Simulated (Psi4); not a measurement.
**[B2H5]− (SMILES B[BH3-]) at M06-2X/def2-SVPD**

Aim: energy and forces of [B2H5]−. Input form: a Python script.

Program for the calculation: Psi4 1.11.

### 1 The structure to begin with

[B2H5]− has 7 atoms, charge -1, and is taken as a singlet. As SMILES, `B[BH3-]`. The start is not the relaxed shape. 

Bond lengths: B1–B2 1.680 Å, B1–H3 1.204 Å, B1–H4 1.203 Å, B2–H5 1.241 Å, B2–H6 1.241 Å. Angles: B1–B2–H5 110.6°, B1–B2–H6 110.4°, B2–B1–H3 126.5°, B2–B1–H4 123.5°, H5–B2–H6 105.3°, H3–B1–H4 110.0°.

### 2 Energy and forces at M06-2X/def2-SVPD

job.py

```python
import psi4

psi4.set_memory(1600000000)
psi4.set_num_threads(1)
psi4.set_output_file('run.log', False)

mol = psi4.geometry("""
-1 1
B     -0.49855888    -2.28524580     1.00453494
B     -1.12201733     0.41162014    -0.55208916
H      1.48969756    -2.87998041     1.93926907
H     -2.04119901    -3.91915970     1.35060049
H     -1.89986640    -0.04559909    -2.71711058
H     -2.86489284     1.57678748     0.50018594
H      1.56433418     2.65498962    -0.87653057
units au
symmetry c1
""")

psi4.set_options({
    'basis': 'def2-SVPD',
    'puream': True,
    'e_convergence': 1e-09,
    'd_convergence': 1e-08,
    'scf_type': 'pk',
    'dft_radial_points': 99,
    'dft_spherical_points': 590,
})

energy_value, wavefunction = psi4.gradient('m06-2x', return_wfn=True)
psi4.oeprop(wavefunction, 'MULLIKEN_CHARGES', 'MAYER_INDICES', 'DIPOLE', title='M06-2X')
print('gradient / Eh bohr^-1')
print(energy_value.np.round(6))
print(f'energy = {wavefunction.energy():.10f} Eh')
```

Started as:

```bash
python job.py
```

run.log:

```text
INFO     [psi4.driver.task_planner:259] PLANNING Atomic:  keywords={'DFT_RADIAL_POINTS': 99, 'DFT_SPHERICAL_POINTS': 590, 'D_CONVERGENCE': 1e-08, 'E_CONVERGENCE': 1e-09, 'PUREAM': 1, 'SCF_TYPE': 'PK', 'function_kwargs': {}}
INFO     [psi4.driver.driver:644] Compute gradient(): method=m06-2x, basis=def2-svpd, molecule=default, nre=25.002214124001643
INFO     [psi4.driver.driver:647] Return gradient(): -52.55150191772413
INFO     [psi4.driver.driver:648] [[-0.00819267 -0.00962823  0.00190518]
 [-0.02159931 -0.02464877  0.00634489]
 [-0.00720876  0.00146692 -0.00291794]
 [ 0.00962983  0.00416829  0.00103283]
 [-0.00545095 -0.00235258 -0.00125614]
 [-0.00579231 -0.00167008 -0.00020659]
 [ 0.03861563  0.03267139 -0.00490462]]

                            Additional Code Authors

             Previous Authors, Complete List of Code Contributors,

    -----------------------------------------------------------------------

[... 169 lines left out ...]
   @RKS iter SAD:   -51.67826851670130   -5.16783e+01   0.00000e+00
[... 2 lines left out ...]
   @RKS iter   3:   -52.55079297162626   -1.62868e-01   2.83419e-04 DIIS/ADIIS
[... 2 lines left out ...]
   @RKS iter   6:   -52.55150180619752   -1.79130e-06   3.44407e-06 DIIS
[... 2 lines left out ...]
   @RKS iter   9:   -52.55150191771546   -1.42123e-10   2.76422e-08 DIIS
[... 25 lines left out ...]
    Final Occupation by Irrep:
[... 10 lines left out ...]
    One-Electron Energy =                -121.2958870015451254
[... 2 lines left out ...]
    Empirical Dispersion Energy =           0.0000000000000000
[... 16 lines left out ...]
 Dipole X            :         -0.6420375            0.1321731           -0.5098644
[... 97 lines left out ...]
    Weights Tolerance      =       1.00E-15
[... 27 lines left out ...]
 Dipole Z            :          1.0114267           -0.4124756            0.5989511
[... 10 lines left out ...]
       6     H     0.36669  0.36669  0.00000  0.26663
       7     H     0.48227  0.48227  0.00000  0.03547

   Total alpha =  8.00000, Total beta =  8.00000, Total charge = -1.00000

  Mayer Bond Indices:

  Irrep: 1 Size: 7 x 7

                 1                   2                   3                   4                   5

    1     0.00000000000000     1.13101724967317     0.81272272028220     0.83205605530014     0.07763084625561
    2     1.13101724967317     0.00000000000000    -0.01863046382765     0.00878005127423     0.84107742034638
    3     0.81272272028220    -0.01863046382765     0.00000000000000     0.00513550562991    -0.00001533515188
    4     0.83205605530014     0.00878005127423     0.00513550562991     0.00000000000000    -0.00154752661428
    5     0.07763084625561     0.84107742034638    -0.00001533515188    -0.00154752661428     0.00000000000000
    6     0.07753511352998     0.84313308395390     0.00021873382117    -0.00142718367192     0.00455762538398
    7     0.16159579938476     0.79005403088302    -0.00657976492623    -0.01056329646422     0.02075303526962

                 6                   7

    1     0.07753511352998     0.16159579938476
    2     0.84313308395390     0.79005403088302
    3     0.00021873382117    -0.00657976492623
    4    -0.00142718367192    -0.01056329646422
    5     0.00455762538398     0.02075303526962
    6     0.00000000000000     0.02074029626415
    7     0.02074029626415     0.00000000000000

  Atomic Valences:

 #  #
 Irrep: 1
      1:    3.092557784425855
      2:    3.595431372303051
      3:    0.792851395827520
      4:    0.832433605453865
      5:    0.942456065489435
      6:    0.944757669281259
      7:    0.976000100411103
```

On the terminal:

```text
Memory set to   1.490 GiB by Python driver.
  Threads set to 1 by Python driver.
gradient / Eh bohr^-1
[[-0.008193 -0.009628  0.001905]
 [-0.021599 -0.024649  0.006345]
 [-0.007209  0.001467 -0.002918]
 [ 0.00963   0.004168  0.001033]
 [-0.005451 -0.002353 -0.001256]
 [-0.005792 -0.00167  -0.000207]
 [ 0.038616  0.032671 -0.004905]]
energy = -52.5515019177 Eh
```

Run time: 49 s. Hardware: 1 thread of Intel Xeon Platinum 8375C at 2.90GHz (Ice Lake), shared host; peak memory 1 GiB.

### 3 Outcome

At M06-2X/def2-SVPD:

| quantity | value |
| --- | --- |
| total energy | -52.55150 Eh |
| HOMO energy | -2.04 eV |
| LUMO energy | 4.50 eV |
| HOMO–LUMO gap | 6.54 eV |
| largest force on an atom | 2.613 eV/Å |

One bond is far stretched, which a spin-restricted single reference describes badly; a broken-symmetry solution may lie lower. Mulliken charges run from -1.19 on B2 to +0.31 on H3; in a basis this large or diffuse they mean little.
